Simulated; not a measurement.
Species: sum formula H$_{9}$Si$_{4}$O (charge 0, doublet). It need not be the lowest isomer of its formula. 
Structure (B3LYP-D3(BJ)/def2-TZVP minimum search):
SMILES: O[Si]([SiH2])([SiH3])[SiH3]
```xyz
14

O     -0.3192     0.0844    -2.0100
Si    -0.0423    -0.0109    -0.3633
Si     1.6398    -1.5098     0.2524
Si    -1.9665    -0.6773     0.8147
Si     0.6320     2.1306     0.3039
H     -0.5304    -0.7304    -2.4747
H      2.9555    -1.3349    -0.4162
H      1.2686    -2.9498     0.2387
H     -2.4214    -2.0128     0.3495
H     -3.0761     0.2875     0.6162
H     -1.6576    -0.7625     2.2634
H     -0.3499     3.1532    -0.1309
H      1.9625     2.4686    -0.2573
H      0.7197     2.1488     1.7849
```
Charge 0, spin multiplicity 2.


Wanted: enthalpy of formation at 298 K (from the atomisation energy, B3LYP-D3(BJ)/def2-TZVP harmonic zero-point and thermal terms from the program, and the atoms' enthalpies of formation in the G2/97 table, which holds older values for B and Si; no spin-orbit terms, and no core term in the frozen-core levels), in eV. Correlated levels leave the core frozen unless marked. Open shells are spin-unrestricted. No spin-orbit coupling. Non-relativistic. The coupled-cluster limit lacks core correlation, which all-electron functionals hold. Basis-set limits of correlation are two-point, X^-3; Hartree-Fock from the larger set.

```csv
level,program,enthalpy of formation at 298 K (eV)
HF/STO-3G,unnamed code,-0.64
HF/6-31G*,unnamed code,11.73
revPBE-D3(BJ)/def2-TZVPD,unnamed code + dftd3,0.68
wB97X-V/def2-TZVPD,unnamed code,-0.66
```

Question: What does CCSD(T)/CBS(cc-pV(T+d)Z,cc-pV(Q+d)Z) give?

Answer: -0.44 eV, so wB97X-V/def2-TZVPD differs from it by -0.22 eV.
